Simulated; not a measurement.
`F/C=C/C(F)F` → `F[C]F` + `C=CF` at 400 K and 1 bar (formal loss of a carbene).

Gas-phase electronic energies from the program, PBE0-D4/def2-TZVP geometries. CCSD(T)/CBS adds triple-zeta CCSD(T) − MP2 to the extrapolated MP2 energy (def2 sets, frozen cores). This one scheme is used for every species. One conformer a species, not always the lowest.

```json
{"species": "`F/C=C/C(F)F`", "CCSD(T)/CBS energy (Eh)": "-415.29931", "H − E (kJ/mol)": "180.9", "S (J/(mol·K))": "351.5"}
{"species": "`F[C]F`", "CCSD(T)/CBS energy (Eh)": "-237.54028", "H − E (kJ/mol)": "33.0", "S (J/(mol·K))": "252.5"}
{"species": "`C=CF`", "CCSD(T)/CBS energy (Eh)": "-177.66469", "H − E (kJ/mol)": "132.8", "S (J/(mol·K))": "268.3"}
```

H − E and S are ideal-gas, rigid-rotor, harmonic terms from PBE0-D4/def2-TZVP, for one conformer and one mirror image of each species. 1 Eh = 2625.50 kJ/mol, R = 8.31446 J/(mol·K).

Question: By hand: ΔE, ΔH, ΔS and ΔG.

Answer: ΔE = (-237.54028) + (-177.66469) − (-415.29931) = 0.09434 Eh = 247.7 kJ/mol. Δ(H − E) = 33.0 + 132.8 − 180.9 = -15.1, so ΔH = 232.6 kJ/mol. ΔS = 252.5 + 268.3 − 351.5 = 169.3 J/(mol·K). ΔG = 232.6 − 400 × (169.3)/1000 = 164.9 kJ/mol.

Question: By hand: the equilibrium constant, and the temperature at which ΔG would vanish if ΔH and ΔS stayed fixed.

Answer: log₁₀ K = −ΔG/(RT ln 10) = -21.5. ΔG = 0 at ΔH/ΔS = 1374 K.

The number of gas molecules changes by +1, which sets the sign of ΔS. A doubt of 5 kJ/mol in ΔE shifts log₁₀ K by 0.7 here. Other conformers and mirror images would add mixing entropy, several J/(mol·K) or more a flexible species. These are equilibria of isolated gas molecules and say nothing of rates. Largest T1 diagnostic: 0.017 (customary marks: 0.02 for closed shells, 0.045 for open ones).

Wall-clock times of runs on species here (3 to 9 atoms): PBE0-D4/def2-TZVP relaxation (3 runs), 6.5 to 17 s each; PBE0-D4/def2-TZVP vibrational analysis (3 runs), 4.8 to 81 s each. They ran on 2 to 4 threads of AMD EPYC 7R13 or Arm Neoverse V2 (where recorded). Some hosts were shared with other jobs. The program was a development build.
